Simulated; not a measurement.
**Width of the whole s-p valence band of rock-salt LiF at several levels of theory**

LDA and PBE are taken at the measured cell (8.16 Å³/atom), r²SCAN+rVV10 and r²SCANh each at its own relaxed cell (7.84 and 7.87 Å³/atom).

The width runs from the bottom of the F 2s band to the top of the F 2p band, and so includes the wide gap between these two separate bands.

Put these levels in order of the width of the whole s-p valence band that they give for rock-salt LiF, smallest first: LDA, PBE, r²SCAN+rVV10, r²SCANh.

LDA (19.59 eV), PBE (19.97 eV), r²SCAN+rVV10 (21.22 eV), r²SCANh (21.70 eV)

Widths are read from band energies on the run's k points.  Values are at the measured cell; r²SCANh at the level's own equilibrium cell; r²SCAN+rVV10 at the level's own equilibrium cell. Cutoffs and k meshes differ between the levels. The program's density-functional and Hartree–Fock values are scalar-relativistic unless marked +SOC, with PAW data made under PBE.
